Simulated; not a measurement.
in.yaml

```yaml
crystal:
  periodic: [false, false, false]
  atoms:
    - {symbol: N, position_ang: [0.000000, 0.000000, 1.506801]}
    - {symbol: Ga, position_ang: [0.000000, 0.000000, -0.363134]}
    - {symbol: H, position_ang: [0.000000, 0.825767, 2.090162]}
    - {symbol: H, position_ang: [0.000000, -0.825767, 2.090162]}
basis:
  gaussian: {orbitals: cc-pVDZ}
correlation: {method: sc_nevpt2, electrons: outside_noble_gas, active_space: {window: {electrons: 2, orbitals: 2}}}
```

```sh
$ dft run in.yaml --threads 1 --pin off --events-out ev --progress --plain --max-ram 4096MiB --backend cpu
```

Log:

```
546 factors; integrals over basis functions are off by at most 1.4e-3 eV
mean field evaluation 1: about -53844.1684 eV, gradient 3.5e1 eV
mean field evaluation 2: about -53844.1734 eV, gradient 3.5e1 eV
mean field evaluation 4: about -53847.0483 eV, gradient 2.0e0 eV
mean field evaluation 8: about -53847.0734 eV, gradient 1.2e-4 eV
mean field -53847.07343772 eV, -1978.8434499788 hartree, gradient 1.6e-6 eV, S^2 0.000000; 0 other end points of the search recorded, 0 dependent functions left out
reference -53847.07343772 eV, -1978.8434499788 hartree; 20, 20 occupied and 31, 31 virtual orbitals, 546 factors
state -53847.53803302 eV, -1978.8605235414 hartree
state -53847.53803302 eV, -1978.8605235414 hartree; corrected -53853.13672833 eV, -1979.0662717991 hartree
state -53847.48895593 eV, -1978.8587199916 hartree
state -53847.48895593 eV, -1978.8587199916 hartree; corrected -53853.18958002 eV, -1979.0682140628 hartree
state -53847.48895593 eV, -1978.8587199916 hartree; corrected -53853.18958002 eV, -1979.0682140628 hartree
WARN: the results are in doubt because another end's mean lies 0.049 eV lower, and its corrected mean 0.053 eV higher
Total energy: -53853.18958002 eV, -1979.0682140628 hartree
In doubt: another end's mean lies 0.049 eV lower, and its corrected mean 0.053 eV higher
```

Natural occupations: 1.9358 0.0642.

Ran on 1 thread of AMD EPYC 7R13, shared host: 2.4 s wall, 0.12 GiB peak host memory.
